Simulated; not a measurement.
# C3H2O: the cost of one run

Method: the levels named in each step.

## (1) The starting structure

Bond lengths: O1–C2 1.189 Å, C2–C3 1.431 Å, C2–C4 1.431 Å, C3–C4 1.349 Å, C3–H5 1.068 Å, C4–H6 1.067 Å. Angles: O1–C2–C3 151.9°, O1–C2–C4 151.9°, C3–C2–C4 56.2°, C2–C3–C4 61.9°, C2–C3–H5 153.3°, C4–C3–H5 144.8°, C2–C4–C3 61.9°, C2–C4–H6 153.3°, C3–C4–H6 144.8°.

Coordinates:

```xyz
6

O     1.4544   -0.1963    0.0510
C     0.2763   -0.0375    0.0095
C    -1.0636   -0.5369   -0.0508
C    -0.8843    0.7999   -0.0174
H    -1.7890   -1.3189   -0.0934
H    -1.3779    1.7464   -0.0175
```

## (2) A rough first relaxation, PBE-D4/def2-SVP

input.yaml

```yaml
crystal:
  periodic: [false, false, false]
  atoms:
    - { symbol: O, position_ang: [1.45436, -0.19629, 0.05096] }
    - { symbol: C, position_ang: [0.27626, -0.03754, 0.00954] }
    - { symbol: C, position_ang: [-1.06357, -0.53691, -0.05075] }
    - { symbol: C, position_ang: [-0.88428, 0.79986, -0.01744] }
    - { symbol: H, position_ang: [-1.78903, -1.31887, -0.09339] }
    - { symbol: H, position_ang: [-1.37789, 1.74638, -0.01748] }
magnetization:
  spin_polarized: true
  initial_magnetization: 1
total_charge: 1
basis:
  gaussian: { orbitals: def2-SVP }
hamiltonian:
  xc: pbe
  dispersion: d4
relax:
  f_tol: 0.03
  max_steps: 200
```

Launch:

```console
$ dft run input.yaml --threads 4 --pin off --max-ram 10240MiB --backend cpu --events-out ev --progress --plain --runs-dir out
```

What time and memory should one allow on 4 threads of Intel Xeon at 2.50GHz (Skylake/Cascade Lake), shared host?

About 10 s, with a peak of 0.15 GiB.
